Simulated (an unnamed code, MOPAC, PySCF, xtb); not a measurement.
Complex: HF (SMILES F) (first 2 atoms) with CH4 (SMILES C); geometry from B3LYP-D3(BJ)/def2-TZVP, rigid monomers moved along the line of their centres of mass till H2···C3 is 2.06 Å.
(charge 0, multiplicity 1):
```xyz
7

F     -0.3093    -0.0240    -0.3173
H     -0.2490    -0.0113     0.6076
C     -0.0604    -0.0316     2.6626
H     -0.2637     0.9848     2.3228
H      0.0170    -0.0249     3.7482
H     -0.8753    -0.6973     2.3757
H      0.8825    -0.3878     2.2466
```

Counterpoise-corrected where a basis set is named; no monomer relaxation. Rows marked so take none.

Frozen-core correlation. Rows in 6-31G* carry no dispersion term and start afresh at each structure (6-31G* with six Cartesian d functions). The state that AM1 reach isn't checked.

The values were computed with the unnamed code (Gaussian basis) for Hartree–Fock, density functionals and correlated methods; MOPAC for AM1 (differences of heats of formation); PySCF for 6-31G* rows; xtb for the GFN methods.

```json
[
 {"level": "AM1", "interaction energy (kcal/mol)": "1.80"},
 {"level": "GFN2-xTB", "interaction energy (kcal/mol)": "-2.42"},
 {"level": "HF/6-31G* (no counterpoise)", "interaction energy (kcal/mol)": "0.98"},
 {"level": "HF/aug-cc-pVDZ", "interaction energy (kcal/mol)": "1.12"},
 {"level": "B3LYP/6-31G*", "interaction energy (kcal/mol)": "0.24"},
 {"level": "PBE0/def2-TZVPPD", "interaction energy (kcal/mol)": "-1.29"},
 {"level": "M06-2X/6-31G* (no counterpoise)", "interaction energy (kcal/mol)": "-1.46"},
 {"level": "SCS-MP2/aug-cc-pVDZ", "interaction energy (kcal/mol)": "0.18"},
 {"level": "CCSD/aug-cc-pVTZ", "interaction energy (kcal/mol)": "(withheld)"}
]
```

Question: What belongs in the gaps?

Answer: 
- CCSD/aug-cc-pVTZ, interaction energy (kcal/mol): -0.75

The unnamed code is a first-principles code.
